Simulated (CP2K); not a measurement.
# NO2F (nitryl fluoride): HF/3-21G

Aim: the energy change on altering one bond length of NO2F (nitryl fluoride) at HF/3-21G, from 2 runs. 

Program for the calculation: CP2K 2026.2.

3 further runs of the same task are left out: 2 that didn't finish, 1 set aside as unsound or not needed.

## Step 1: The system as given

NO2F: 4 atoms, total charge 0, spin state singlet. SMILES: `O=[N+]([O-])F`. The coordinates come from a PBE0-D4/def2-TZVP relaxation.

Bond lengths: O1–N2 1.170 Å, N2–O3 1.170 Å, N2–F4 1.442 Å. Angles: O1–N2–O3 135.6°, O1–N2–F4 112.2°, O3–N2–F4 112.2°.

## Step 2: A single-point energy at HF/3-21G

mol.inp

```
&GLOBAL
    PROJECT mol
    RUN_TYPE ENERGY
    PRINT_LEVEL MEDIUM
&END GLOBAL

&FORCE_EVAL
    METHOD QUICKSTEP
    &DFT
        BASIS_SET_FILE_NAME ./3_21g.basis
        POTENTIAL_FILE_NAME POTENTIAL
        &QS
            METHOD GAPW
            EPS_DEFAULT 1.0E-10
        &END QS
        &MGRID
            CUTOFF 280
            REL_CUTOFF 50
            NGRIDS 4
        &END MGRID
        &POISSON
            PERIODIC NONE
            POISSON_SOLVER MULTIPOLE
        &END POISSON
        &SCF
            SCF_GUESS ATOMIC
            EPS_SCF 1.0E-06
            MAX_SCF 40
            &OT
                MINIMIZER DIIS
                PRECONDITIONER FULL_ALL
            &END OT
            &OUTER_SCF
                EPS_SCF 1.0E-06
                MAX_SCF 8
            &END OUTER_SCF
        &END SCF
        &XC
            &XC_FUNCTIONAL NONE
            &END XC_FUNCTIONAL
            &HF
                FRACTION 1
                &SCREENING
                    EPS_SCHWARZ 1.0E-10
                &END SCREENING
                &MEMORY
                    MAX_MEMORY 1050
                &END MEMORY
            &END HF
        &END XC
        &PRINT
            &MOMENTS
                PERIODIC F
                REFERENCE COM
                MAX_MOMENT 1
            &END MOMENTS
            &MO_CUBES
                NLUMO 3
                NHOMO -1
                WRITE_CUBE F
            &END MO_CUBES
            &LOWDIN ON
            &END LOWDIN
            &HIRSHFELD OFF
            &END HIRSHFELD
        &END PRINT
    &END DFT
    &SUBSYS
        &CELL
            ABC 8.2 8.7 9
            PERIODIC NONE
        &END CELL
        &COORD
            O      0.188290     0.469930     1.120250
            N      0.079720    -0.071800     0.089140
            O      0.476580    -1.068680    -0.376880
            F     -0.744590     0.670550    -0.832510
        &END COORD
        &TOPOLOGY
            &CENTER_COORDINATES
            &END CENTER_COORDINATES
        &END TOPOLOGY
        &KIND O
            BASIS_SET 3-21G
            POTENTIAL ALL
            LEBEDEV_GRID 194
            RADIAL_GRID 100
        &END KIND
        &KIND N
            BASIS_SET 3-21G
            POTENTIAL ALL
            LEBEDEV_GRID 194
            RADIAL_GRID 100
        &END KIND
        &KIND F
            BASIS_SET 3-21G
            POTENTIAL ALL
            LEBEDEV_GRID 194
            RADIAL_GRID 100
        &END KIND
    &END SUBSYS
&END FORCE_EVAL
```

Run with:

```console
$ OMP_NUM_THREADS=1 cp2k.psmp -i mol.inp > mol.out 2>&1
```

Log, cut to the lines that bear on the results:

```text
CP2K| version string:                                       CP2K version 2026.2
[...]
 GLOBAL| Method name                                                        CP2K
[...]
 GLOBAL| Run type                                                         ENERGY
[...]
 DFT| Spin restricted Kohn-Sham (RKS) calculation                            RKS
 DFT| Multiplicity                                                             1
[...]
 DFT| Charge                                                                   0
[...]
 QS| Method:                                                                GAPW
[...]
 QS| Density cutoff [a.u.]:                                                140.0
[...]
 QS| Relative density cutoff [a.u.]:                                        25.0
[...]
                             - Atoms:                                          4
[...]
                             - Spherical basis functions:                     36
[...]
 Number of electrons:                                                         32
[...]
     1 OT DIIS     0.15E+00    0.4     0.65065334      -282.4332106193 -2.82E+02
[...]
     3 OT DIIS     0.15E+00    0.2     0.00000063      -301.6800138028 -3.57E-10
  *** SCF run converged in     3 steps ***
[...]
  Overlap energy of the core charge distribution:               0.00000032313019
  Self energy of the core charge distribution:               -298.18320688371989
  Core Hamiltonian energy:                                    -24.08844113044535
  Hartree energy:                                              50.25876433112008
  Exchange-correlation energy:                                  0.00000000000000
  Hartree-Fock Exchange energy:                               -32.86288456493986
[...]
                     Mulliken Population Analysis
 #  Atom  Element  Kind  Atomic population                           Net charge
       1     O        1          8.339162                             -0.339162
       2     N        2          6.114693                              0.885307
       3     O        1          8.339181                             -0.339181
       4     F        3          9.206964                             -0.206964
 # Total charge                             32.000000                 -0.000000
[...]
  Dipole moment [Debye]
    X= -0.3526920E-02 Y=  0.3391460E-02 Z= -0.4239806E-02  Total=      0.0064743
[...]
 HOMO - LUMO gap [eV] :   15.777271
 ENERGY| Total FORCE_EVAL ( QS ) energy [hartree]           -301.680013802765927
[...]
```

Run time: 8.1 s. Hardware: 1 thread of Arm Neoverse V2, shared host; peak memory 0.39 GiB.

## Step 3: The distorted shape, same level

qs.inp

```
&GLOBAL
  PROJECT qs
  RUN_TYPE ENERGY
  PRINT_LEVEL MEDIUM
&END

&FORCE_EVAL
  METHOD Quickstep
  &DFT
    BASIS_SET_FILE_NAME ./3_21g.basis
    POTENTIAL_FILE_NAME POTENTIAL
    &QS
      METHOD GAPW
      EPS_DEFAULT 1.0E-10
    &END
    &MGRID
      CUTOFF 280
      REL_CUTOFF 50
      NGRIDS 4
    &END
    &POISSON
      PERIODIC NONE
      POISSON_SOLVER MULTIPOLE
    &END
    &SCF
      SCF_GUESS ATOMIC
      EPS_SCF 1.0E-07
      MAX_SCF 80
      ADDED_MOS 10
      &DIAGONALIZATION
        ALGORITHM STANDARD
      &END
      &MIXING
        METHOD DIRECT_P_MIXING
        ALPHA 0.4
      &END
    &END
    &XC
      &XC_FUNCTIONAL NONE
      &END
      &HF
        FRACTION 1
        &SCREENING
          EPS_SCHWARZ 1.0E-10
        &END
        &MEMORY
          MAX_MEMORY 1050
        &END
      &END
    &END
    &PRINT
      &MOMENTS
        PERIODIC F
        REFERENCE COM
        MAX_MOMENT 1
      &END
      &MO ON
        ENERGIES T
        OCCUPATION_NUMBERS T
        NDIGITS 6
        &EACH
          QS_SCF 0
        &END
        ADD_LAST NUMERIC
      &END
      &LOWDIN ON
      &END
      &HIRSHFELD OFF
      &END
      &MO_MOLDEN ON
        NDIGITS 8
      &END
    &END
  &END
  &SUBSYS
    &CELL
      ABC 8.3 8.9 9.1
      PERIODIC NONE
    &END
    &COORD
      UNIT bohr
      O      0.5895209     0.6775726     2.3782676
      N      0.3843533    -0.3461487     0.4297521
      O      1.1343100    -2.2299789    -0.4508981
      F     -1.4070712     1.2671559    -1.5732159
    &END
    &TOPOLOGY
      &CENTER_COORDINATES
      &END
    &END
    &KIND O
      BASIS_SET 3-21G
      POTENTIAL ALL
      LEBEDEV_GRID 194
      RADIAL_GRID 100
    &END
    &KIND N
      BASIS_SET 3-21G
      POTENTIAL ALL
      LEBEDEV_GRID 194
      RADIAL_GRID 100
    &END
    &KIND F
      BASIS_SET 3-21G
      POTENTIAL ALL
      LEBEDEV_GRID 194
      RADIAL_GRID 100
    &END
  &END
&END
```

Run with:

```console
$ OMP_NUM_THREADS=1 cp2k.psmp -i qs.inp -o qs.out
```

Log, cut to the lines that bear on the results:

```text
CP2K| version string:                                       CP2K version 2026.2
[...]
 GLOBAL| Method name                                                        CP2K
[...]
 GLOBAL| Run type                                                         ENERGY
[...]
 DFT| Spin restricted Kohn-Sham (RKS) calculation                            RKS
 DFT| Multiplicity                                                             1
[...]
 DFT| Charge                                                                   0
[...]
 QS| Method:                                                                GAPW
[...]
 QS| Density cutoff [a.u.]:                                                140.0
[...]
 QS| Relative density cutoff [a.u.]:                                        25.0
[...]
                             - Atoms:                                          4
[...]
                             - Spherical basis functions:                     36
[...]
 Number of electrons:                                                         32
[...]
     1 P_Mix/Diag. 0.40E+00    0.4     0.84212098      -302.5157843270 -3.03E+02
[...]
    20 DIIS/Diag.  0.67E-07    0.1     0.00000003      -301.6584840719  0.00E+00
  *** SCF run converged in    20 steps ***
[...]
  Overlap energy of the core charge distribution:               0.00000032312894
  Self energy of the core charge distribution:               -298.18320688371989
  Core Hamiltonian energy:                                    -24.39433233541359
  Hartree energy:                                              50.49281981750250
  Exchange-correlation energy:                                  0.00000000000000
  Hartree-Fock Exchange energy:                               -32.75973917959674
[...]
                     Mulliken Population Analysis
 #  Atom  Element  Kind  Atomic population                           Net charge
       1     O        1          8.316343                             -0.316343
       2     N        2          6.151384                              0.848616
       3     O        1          8.316322                             -0.316322
       4     F        3          9.215951                             -0.215951
 # Total charge                             32.000000                  0.000000
[...]
  Dipole moment [Debye]
    X=  0.4766152E+00 Y= -0.4286923E+00 Z=  0.5319422E+00  Total=      0.8330076
 ENERGY| Total FORCE_EVAL ( QS ) energy [hartree]           -301.658484071881333
[...]
```

It took 3.9 s on 1 thread of Arm Neoverse V2, shared host; peak memory 0.39 GiB.

## Step 4: Results

Level: HF/3-21G.

| quantity | value |
| --- | --- |
| first shape: total energy | -301.68001 Eh |
| first shape: dipole moment | 0.01 D |
| first shape: HOMO energy | -14.12 eV |
| first shape: LUMO energy | 1.66 eV |
| first shape: HOMO–LUMO gap | 15.78 eV |
| distorted shape: total energy | -301.65848 Eh |
| distorted shape: dipole moment | 0.83 D |
| distorted shape: HOMO energy | -14.39 eV |
| distorted shape: LUMO energy | 1.30 eV |
| distorted shape: HOMO–LUMO gap | 15.69 eV |
| energy change with the N2–F4 bond stretched from 1.442 to 1.659 Å | 0.586 eV |

**Reading.** With the N2–F4 bond stretched from 1.442 to 1.659 Å the energy rises by 0.59 eV (56.5 kJ/mol). The first shape isn't relaxed at this level, so the change isn't measured from a minimum.
